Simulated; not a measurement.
# Errors in the atomisation enthalpy at 298 K

6 molecules with nitrogen; the atomisation enthalpy at 298 K in kJ/mol, computed less measured. Shapes, held fixed at every level: PBE0-D4/def2-TZVP. Flexible molecules stand in one conformer, not always the lowest. Thermal terms are harmonic and unscaled (PBE0-D4/def2-TZVP); the spin-orbit lowering of the free atoms is taken from their spectra. Programs: an electronic-structure code. Measured values: Active Thermochemical Tables, CRC Handbook of Chemistry and Physics, NIST-JANAF tables.

Levels: A = wB97M-V/def2-TZVPP; B = MP2/def2-SVP; C = MP2/def2-TZVPP; D = CCSD/def2-TZVPP.

```csv
molecule,from tabulated heats,A,B,C,D
C2N2 (SMILES [C-]#[N+][N+]#[C-]),1766,+26,-43,+3,-170
NF3 (nitrogen trifluoride),843,+22,-80,+7,-119
CH3NO (formamide),2286,+9,-105,-23,-134
C4H9NO (isobutyramide),5834,+19,-207,-61,-254
C5H9N (pivalonitrile),6021,+9,-181,-53,-250
C4H11N (diethylamine),5810,+11,-253,-107,-219
```

Question: Which level does best on this set, which worst, and which err to one side?

Answer: 
| level | kind | mean error | mean absolute error | worst case |
| --- | --- | --- | --- | --- |
| wB97M-V/def2-TZVPP | range-separated hybrid | +16.0 | 16.0 | C2N2 |
| MP2/def2-SVP | perturbation theory | -144.8 | 144.8 | C4H11N |
| MP2/def2-TZVPP | perturbation theory | -39.0 | 42.3 | C4H11N |
| CCSD/def2-TZVPP | coupled cluster or CI | -191.0 | 191.0 | C4H9NO |

On this set wB97M-V/def2-TZVPP has the smallest mean absolute error and CCSD/def2-TZVPP the largest. wB97M-V/def2-TZVPP is too high in 6 of 6; MP2/def2-SVP is too low in 6 of 6; MP2/def2-TZVPP is too low in 4 of 6; CCSD/def2-TZVPP is too low in 6 of 6. Heats of the atoms come from ATcT where it has them. The levels differ in basis as well as in method. For CCSD/def2-TZVPP the error tends to grow with the atomisation enthalpy. Correlated wave functions converge slowly with the basis. CCSD also lacks the triples, which bind further. The set is small.

Time and hardware: 24 timed runs behind this (inputs of 4 to 16 atoms) needed 0.25 s to 18 min of wall time each (median 7.3 s), on 2 to 4 threads of various AMD EPYC and Arm Neoverse processors, plus one NVIDIA H100 GPU for 8 of the runs. Of these: wB97M-V/def2-TZVPP single point (6 runs), 0.9 to 22 s each on 2 to 4 threads, plus one NVIDIA H100 GPU for 2 of the runs; PBE0-D4/def2-TZVP vibrational analysis (6 runs), 6.5 s to 5.7 min each on 2 to 4 threads, plus one NVIDIA H100 GPU for 2 of the runs. The times give a sense of scale, and aren't a controlled comparison. The hosts and some GPUs were shared, and the program was a development build.
